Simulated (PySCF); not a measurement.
PySCF input:

```python
from pyscf import gto, scf, dft

mol = gto.M(
    atom='''
    O    -0.00000000   -0.00000000   -0.11563587
    H     0.00000000    0.00000000    0.92508692
    ''',
    basis='def2-tzvpd',
    charge=1,
    spin=2,
    symmetry='C2v',
    verbose=4,
)

mf = scf.UHF(mol).density_fit(auxbasis='def2-universal-jkfit')
mf.conv_tol = 1e-9
mf.max_cycle = 100
mf.max_memory = 1500
mf.kernel()
if not mf.converged:
    mf = mf.newton()
    mf.kernel(mf.make_rdm1())
mf.analyze()
```

Predict the final energy.

-75.00622 Eh (HF/def2-TZVPD).
